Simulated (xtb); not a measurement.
xtb input (GFN2-xTB):

```bash
xtb mol.xyz --gfn 2 --sp --chrg 1 --uhf 1
```
mol.xyz:
```
6

C     -0.05249934     0.66361634    -0.00082491
O     -0.03987542    -0.75703536     0.00178984
H     -1.09784462     0.96908472     0.00748358
H      0.87401456    -1.05773522    -0.00540936
H      0.43649641     1.08332517     0.88540014
H      0.42133308     1.07991017    -0.89684359
```

End of the output:

```
         :::::::::::::::::::::::::::::::::::::::::::::::::::::
         ::                     SUMMARY                     ::
         :::::::::::::::::::::::::::::::::::::::::::::::::::::
         :: total energy              -7.656543749986 Eh    ::
         :: gradient norm              0.096121701673 Eh/a0 ::
         :: HOMO-LUMO gap             12.776134007104 eV    ::
         ::.................................................::
         :: SCC energy                -7.728978324054 Eh    ::
         :: -> isotropic ES            0.133341361000 Eh    ::
         :: -> anisotropic ES         -0.009924529277 Eh    ::
         :: -> anisotropic XC          0.003412806672 Eh    ::
         :: -> dispersion             -0.000716459987 Eh    ::
         :: repulsion energy           0.072434574068 Eh    ::
         :: add. restraining           0.000000000000 Eh    ::
         :: total charge               1.000000000000 e     ::
         :::::::::::::::::::::::::::::::::::::::::::::::::::::

           -------------------------------------------------
          |                Property Printout                |
           -------------------------------------------------

    * Orbital Energies and Occupations

         #    Occupation            Energy/Eh            Energy/eV
      -------------------------------------------------------------
         1        2.0000           -1.0026756             -27.2842
         2        2.0000           -0.9200508             -25.0359
         3        2.0000           -0.8713832             -23.7115
         4        2.0000           -0.8299778             -22.5848
         5        2.0000           -0.8216949             -22.3595
         6        2.0000           -0.7397509             -20.1296
         7        1.0000           -0.7200547             -19.5937 (HOMO)
         8                         -0.2505404              -6.8176 (LUMO)
         9                         -0.1405983              -3.8259
        10                         -0.0865052              -2.3539
        11                         -0.0744096              -2.0248
        12                         -0.0312247              -0.8497
      -------------------------------------------------------------
                  HL-Gap            0.4695143 Eh           12.7761 eV
             Fermi-level           -0.6076002 Eh          -16.5336 eV

     #   Z          covCN         q      C6AA      α(0)
     1   6 C        3.621    -0.002    21.079     6.619
     2   8 O        1.654    -0.123    16.185     5.431
     3   1 H        0.925     0.196     1.119     1.654
     4   1 H        0.805     0.399     0.487     1.096
Note: The following floating-point exceptions are signalling: IEEE_DENORMAL
normal termination of xtb
     5   1 H        0.924     0.265     0.821     1.417
     6   1 H        0.924     0.265     0.821     1.417

 Mol. C6AA /au·bohr⁶  :        147.554446
 Mol. C8AA /au·bohr⁸  :       3028.578990
 Mol. α(0) /au        :         17.633505

Wiberg/Mayer (AO) data.
largest (>0.10) Wiberg bond orders for each atom

 ---------------------------------------------------------------------------
     #   Z sym  total        # sym  WBO       # sym  WBO       # sym  WBO
 ---------------------------------------------------------------------------
     1   6 C    3.820 --     2 O    1.305     3 H    0.948     6 H    0.783
                             5 H    0.783
     2   8 O    2.316 --     1 C    1.305     4 H    0.829
     3   1 H    0.962 --     1 C    0.948
     4   1 H    0.841 --     2 O    0.829
     5   1 H    0.911 --     1 C    0.783
     6   1 H    0.911 --     1 C    0.783
 ---------------------------------------------------------------------------

Topologies differ in total number of bonds
Writing topology from bond orders to xtbtopo.mol

molecular dipole:
                 x           y           z       tot (Debye)
 q only:        0.691       0.820      -0.007
   full:        0.924       0.829      -0.009       3.155
molecular quadrupole (traceless):
                xx          xy          yy          xz          yz          zz
 q only:       -0.579      -1.793       2.320      -0.006       0.007      -1.741
  q+dip:        0.021      -2.231       1.092      -0.005       0.015      -1.113
   full:       -0.348      -2.297       1.410      -0.002       0.015      -1.062

           -------------------------------------------------
          | TOTAL ENERGY               -7.656543749986 Eh   |
          | GRADIENT NORM               0.096121701673 Eh/α |
          | HOMO-LUMO GAP              12.776134007104 eV   |
           -------------------------------------------------

------------------------------------------------------------------------
------------------------------------------------------------------------
 total:
 SCF:
```
